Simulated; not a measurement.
Input for the program: R-CCSD(T)/aug-cc-pVTZ on CH4 (SMILES C) with ghost functions, monomers drawn apart or pushed together.

Input:
```yaml
crystal:
  periodic: [false, false, false]
  atoms:
    - {symbol: C, position_ang: [0.03531830, -0.03472908, 3.80507797]}
    - {symbol: H, position_ang: [-0.16795279, 0.98164414, 3.46528507]}
    - {symbol: H, position_ang: [0.11274274, -0.02810650, 4.89073975]}
    - {symbol: H, position_ang: [-0.77954270, -0.70046592, 3.51819316]}
    - {symbol: H, position_ang: [0.97822617, -0.39093301, 3.38913137]}
basis:
  gaussian:
    orbitals: aug-cc-pVTZ
    ghost_atoms:
      - {symbol: F, position_ang: [-0.30930747, -0.02402792, -0.31728572]}
      - {symbol: H, position_ang: [-0.24903741, -0.01129726, 0.60755849]}
magnetization: {spin_polarized: false}
correlation: {method: ccsd_t, electrons: outside_noble_gas}
scf: {lower_state_search: off}
```

Program output:

```
WARN dft: RAYON_NUM_THREADS=2 ignored (pool sized by the plan → 2); use --threads N
Functional definition: HF
these checks for a lower state are left out or cut short: stability, starts, cluster_reference, orbital_swaps, neighbouring_geometries, increment
integrals: 0.90 GiB planned
1163 factors; integrals over basis functions are off by at most 1.6e-3 eV
mean field: 0.43 GiB planned
mean field evaluation 1: about -1092.8179 eV, gradient 2.4e1 eV
mean field evaluation 2: about -1092.8179 eV, gradient 2.4e1 eV
mean field evaluation 4: about -1094.2513 eV, gradient 1.5e0 eV
mean field evaluation 8: about -1094.2637 eV, gradient 2.2e-4 eV
mean field -1094.26366553 eV, -40.2134479896 hartree, gradient 2.7e-6 eV, S^2 0.000000; 0 other end points of the search recorded, 0 dependent functions left out
1 core orbitals not correlated
reference -1094.26366553 eV, -40.2134479896 hartree; 4, 4 occupied and 202, 202 virtual orbitals, 1163 factors
second order -5.46818787 eV of doubles, -0.00000000 eV of singles
coupled cluster: 2.67 GiB planned
cycle   1  -5.84840496 eV  change   -3.8e-1 eV  update   4.3e-2
cycle   2  -5.99474324 eV  change   -1.5e-1 eV  update   1.3e-2
cycle   3  -6.01099189 eV  change   -1.6e-2 eV  update   3.7e-3
cycle   4  -6.01072318 eV  change    2.7e-4 eV  update   8.4e-4
cycle   5  -6.01073845 eV  change   -1.5e-5 eV  update   1.9e-4
cycle   6  -6.01076039 eV  change   -2.2e-5 eV  update   5.9e-5
cycle   7  -6.01076575 eV  change   -5.4e-6 eV  update   1.3e-5
cycle   8  -6.01076995 eV  change   -4.2e-6 eV  update   3.6e-6
perturbative correction -0.17868195 eV, -0.0065664406 hartree
Total energy: -1100.45311743 eV, -40.4409061517 hartree
Checks for a lower state left out: stability, starts, cluster_reference, orbital_swaps, neighbouring_geometries, increment
```

Self-consistency was reached.

Cost: roughly 40 core-seconds.
